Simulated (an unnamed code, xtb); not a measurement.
## Ranking isomers of C3H4F2

10 gas-phase structures of C3H4F2, found in a search over its isomers (lower ones may exist). Each was relaxed with GFN2-xTB; where two conformers were screened, the lower at r2SCAN-D4/def2-SVP is listed:

A. `C/C(F)=C/F`, a singlet
B. `F[C@H]1C[C@@H]1F`, a singlet
C. `C=C(F)CF`, a singlet
D. `C=CC(F)F`, a singlet
E. `F[C@@H]1C[C@@H]1F`, a singlet
F. `FC1(F)CC1`, a singlet
G. `C/C(F)=C\F`, a singlet
H. `F/C=C\CF`, a singlet
I. `CC=C(F)F`, a singlet
J. `F/C=C/CF`, a singlet

Q: Make a reasoned guess at their ranking by r2SCAN-D4/def2-SVP single-point energy.

A: Calculated order at r2SCAN-D4/def2-SVP: I (0.0), D (12.5), G (27.9), A (32.3), F (32.8), C (35.1), J (45.6), H (47.9), B (71.7), E (83.1) kJ/mol. Less than 1 kcal/mol parts A and F; F and C; J and H, so the order within those pairs means little. CCSD(T)/def2-SVP + ΔMP2/def2-TZVPP after further relaxation puts D lowest instead.

Energies above the lowest of each column, in kJ/mol; the last columns are at PBE0-D3(BJ)/def2-SVP geometries and were run for some of them only (a dash: not run or not comparable):

| structure | GFN2-xTB | HF/STO-3G | r2SCAN-D4/def2-SVP | PBE0-D3(BJ)/def2-SVP | CCSD(T)/def2-SVP + ΔMP2/def2-TZVPP |
| --- | --- | --- | --- | --- | --- |
| I | 0.0 | 0.0 | 0.0 | 0.0 | 9.6 |
| D | 29.0 | 52.9 | 12.5 | 12.9 | 0.0 |
| G | 9.7 | 30.8 | 27.9 | 28.6 | 31.6 |
| A | 20.7 | 31.5 | 32.3 | 32.9 | – |
| F | 5.2 | 18.2 | 32.8 | 25.3 | 47.2 |
| C | 24.1 | 57.1 | 35.1 | 35.0 | – |
| J | 24.0 | 60.6 | 45.6 | – | – |
| H | 27.6 | 62.5 | 47.9 | – | – |
| B | 19.1 | 51.2 | 71.7 | – | – |
| E | 33.5 | 56.6 | 83.1 | – | – |

CCSD(T)/def2-SVP + ΔMP2/def2-TZVPP puts D lowest of those it was run on; GFN2-xTB picks I, HF/STO-3G picks I, r2SCAN-D4/def2-SVP picks I, PBE0-D3(BJ)/def2-SVP picks I. CCSD(T)/def2-SVP + ΔMP2/def2-TZVPP orders those it was run on as D (0.0), I (9.6), G (31.6), F (47.2) kJ/mol. Flexible structures stand in one conformer each, not always the lowest. Frequencies (PBE0-D3(BJ)/def2-SVP) were run for D, F, G, I alone. ΔMP2 is the change of the MP2 energy from the smaller to the larger basis.

Over these structures GFN2-xTB departs from r2SCAN-D4/def2-SVP by 14.7 kJ/mol on average once a common shift is removed. The r2SCAN-D4/def2-SVP energy: about 2.4 s on a shared host (unnamed code, xtb 6.7.1).

Hardware used for the timed runs behind this: one thread of Arm Neoverse V1. The machines were shared with other jobs. The unnamed code was a development build.
